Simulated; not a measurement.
Spin states of fluoromethane, started from a rough parent molecule geometry. Each multiplicity (1, 3) was relaxed separately, from its own PBE0/def2-TZVP geometry; that of the singlet:

```xyz
5

C     -0.0602     0.0088     0.0047
F      1.2976    -0.1903    -0.1009
H     -0.3636    -0.1417     1.0432
H     -0.2968     1.0288    -0.3068
H     -0.5770    -0.7056    -0.6402
```

Charge 0. Energies are electronic, without zero-point terms. Runs at multiplicity 5 are not shown (unconverged, doubtful or too high), so this orders the listed states alone. The multiplicity alone is fixed; the spatial state is the one that the search reached.

Results with frozen-core CCSD(T)/def2-TZVP (unrestricted):

```tsv
state	ΔE (kcal/mol)	<S²> of the reference	point group	bonding	Hessian
singlet	0.0	0.00	C3v	same bonds	minimum
triplet	105.7	2.01	C1	separated CH2F + H (closest contact F···H 3.6 Å), [CH2]F.[H]	not proven a minimum (small imaginary modes left: 12i cm⁻¹)
```

- singlet: Bonds (Å): C1–F2 1.385, C1–H3 1.092, C1–H4 1.092, C1–H5 1.092; angles (°): F2–C1–H3 108.9, F2–C1–H4 108.9, F2–C1–H5 108.9, H3–C1–H4 110.1, H3–C1–H5 110.1, H4–C1–H5 110.1.
- triplet: Distances (Å): C1–F2 1.341, C1–H3 1.082, C1–H5 1.082; angles (°): F2–C1–H3 114.5, F2–C1–H5 114.5, H3–C1–H5 123.9; closest contact between the pieces: F2···H4 3.57.

triplet: Which piece holds the spin is not read from the run.
triplet: Distances between the pieces and their soft modes are only loosely converged.
